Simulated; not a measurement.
Program: an electronic-structure code.

input.yaml

```yaml
crystal:
  periodic: [false, false, false]
  atoms:
    - { symbol: "N", position_ang: [-0.828126, 0.551679, 0.572647] }
    - { symbol: C, position_ang: [0.197687, -0.203081, 0.129841] }
    - { symbol: S, position_ang: [1.074897, -1.226356, 1.093698] }
    - { symbol: S, position_ang: [0.487445, 0.045792, -1.625156] }
    - { symbol: H, position_ang: [-1.083329, 0.488025, 1.54809] }
    - { symbol: H, position_ang: [-1.362023, 1.164314, -0.029023] }
    - { symbol: H, position_ang: [1.51344, -0.820363, -1.690107] }
basis:
  gaussian: { orbitals: "6-31G*" }
hamiltonian:
  xc: b3lyp
  dispersion: d4
neb:
  order_check: false
  images: 5
  f_tol: 0.05
  max_iterations: 8
  final_atoms:
    - { symbol: "N", position_ang: [-1.09606429, 0.85787224, 0.27774218] }
    - { symbol: C, position_ang: [-0.12144446, 0.11397176, -0.03553281] }
    - { symbol: S, position_ang: [0.67851206, -0.91493586, 1.19134493] }
    - { symbol: S, position_ang: [0.57959713, -0.01769399, -1.69270854] }
    - { symbol: H, position_ang: [-0.12598419, -0.51063163, 2.19563805] }
    - { symbol: H, position_ang: [-1.45970155, 1.39135989, -0.51596406] }
    - { symbol: H, position_ang: [1.54507631, -0.91993241, -1.42052975] }
  initial_path:
    images:
      - { positions_ang: [[-0.828126, 0.551679, 0.572647], [0.197687, -0.203081, 0.129841], [1.074897, -1.226356, 1.093698], [0.487445, 0.045792, -1.625156], [-1.083329, 0.488025, 1.54809], [-1.362023, 1.164314, -0.029023], [1.51344, -0.820363, -1.690107]] }
      - { positions_ang: [[-0.87826697, 0.61177663, 0.51940269], [0.14812285, -0.15758196, 0.11837574], [0.98816449, -1.15992679, 1.11943063], [0.49312524, 0.03879541, -1.62183643], [-0.87152167, 0.28800757, 1.61212726], [-1.38765985, 1.20947887, -0.11240809], [1.50802692, -0.83053973, -1.6351018]] }
      - { positions_ang: [[-0.92840794, 0.67187427, 0.46615839], [0.09855869, -0.11208292, 0.10691047], [0.90143197, -1.09349758, 1.14516327], [0.49880548, 0.03179882, -1.61851686], [-0.65971433, 0.08799013, 1.67616451], [-1.41329671, 1.25464374, -0.19579318], [1.50261384, -0.84071647, -1.5800966]] }
      - { positions_ang: [[-0.97854892, 0.7319719, 0.41291408], [0.04899454, -0.06658388, 0.09544521], [0.81469946, -1.02706836, 1.1708959], [0.50448572, 0.02480224, -1.61519729], [-0.447907, -0.1120273, 1.74020177], [-1.43893356, 1.29980861, -0.27917827], [1.49720076, -0.8508932, -1.5250914]] }
      - { positions_ang: [[-1.01772071, 0.77393868, 0.36785678], [-0.00781846, -0.00639867, 0.05178587], [0.76930366, -0.98969086, 1.17771224], [0.52952286, 0.01063683, -1.64103437], [-0.3405994, -0.24489541, 1.89201386], [-1.44585622, 1.3303257, -0.35810687], [1.51315928, -0.87390627, -1.49023752]] }
      - { positions_ang: [[-1.0568925, 0.81590546, 0.32279948], [-0.06463146, 0.05378655, 0.00812653], [0.72390786, -0.95231336, 1.18452859], [0.55455999, -0.00352858, -1.66687146], [-0.23329179, -0.37776352, 2.04382596], [-1.45277889, 1.3608428, -0.43703547], [1.5291178, -0.89691934, -1.45538363]] }
      - { positions_ang: [[-1.09606429, 0.85787224, 0.27774218], [-0.12144446, 0.11397176, -0.03553281], [0.67851206, -0.91493586, 1.19134493], [0.57959713, -0.01769399, -1.69270854], [-0.12598419, -0.51063163, 2.19563805], [-1.45970155, 1.39135989, -0.51596406], [1.54507631, -0.91993241, -1.42052975]] }
  n_images: 5
```

Run as:

```bash
$ dft run input.yaml --threads 1 --pin off --max-ram 2048MiB --backend cpu --events-out ev --progress --plain --runs-dir out
```

Does this input run?

The program refused the input.

```
Error: YAML parse error: error: line 38 column 3: unknown field `n_images`, expected one of images, spring, climbing, order_check, relax_end_points, f_tol, exx_force_gate, max_iterations, max_displacement, density_extrapolation, optimiser, initial_path, freeze_fraction, magnetization_jump, magnetization_bend, levels_near_fermi, parallel_images, constraints, final_atoms
  --> <input>:38:3
   |
36 |       - { positions_ang: [[-1.0568925, 0.81590546, 0.32279948], [-0…
37 |       - { positions_ang: [[-1.09606429, 0.85787224, 0.27774218], [-…
38 |   n_images: 5
   |   ^ unknown field `n_images`, expected one of images, spring, climbing, order_check, relax_end_points, f_tol, exx_force_gate, max_iterations, max_displacement, density_extrapolation, optimiser, initial_path, freeze_fraction, magnetization_jump, magnetization_bend, levels_near_fermi, parallel_images, constraints, final_atoms
```

Time and hardware: the B3LYP-D4/6-31G* path search behind this (7 atoms in its input) lasted 0.03 s of wall time on one thread of Arm Neoverse V1. The host was shared, so the time is rough. The program was a development build.
